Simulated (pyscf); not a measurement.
Optimised with ωB97X-D3(BJ)/def2-SVP in PySCF.

Problem. Estimate by transition-state theory (the high-pressure limit) the rate constant of H₃C–CH₂–Cd–CH₂–CH₃ → H₃C–CH₂–CdH + H₂C=CH₂ (singlet surface; C–Cd, C–H broken, Cd–H formed) at 900 K, with ωB97M-D3(BJ)/def2-TZVP energies (ideal gas, 1 atm, RRHO with modes under 100 cm⁻¹ raised to 100, one conformer, R ln 2 for chiral ones without a mode under 150 cm⁻¹; no tunnelling).

Solution. The electronic barrier is 54.7 kcal/mol and the thermal terms add -4.0, so ΔG‡ = 50.7 kcal/mol. With k_BT/h = 1.88e+13 s⁻¹ and RT = 1.788 kcal/mol, k = 9.0e+00 s⁻¹, a half-life of 7.7e-02 s through this channel alone. Wigner's tunnelling factor for 1014i cm⁻¹ would be 1.11. A shift of 1 kcal/mol in the barrier changes k by a factor 1.7. On the reactant side the descent stops with an ethyl group most likely still eclipsed about its C–C bond, as the four-centre saddle leaves it (a torsional hilltop, not a separate conformer), 2.8 kcal/mol over the lowest minimum found and 53.2 kcal/mol under the saddle at ωB97X-D3(BJ). On the product side the descent ends in a complex, 4.4 kcal/mol under the separated species and 32.5 kcal/mol under the saddle at ωB97X-D3(BJ)/def2-TZVP. At the saddle there is also a short C–Cd contact that neither side keeps. This is the saddle that the search found; another between the same sides may lie lower. Elements past Kr carry the def2 core potentials, without spin-orbit coupling.
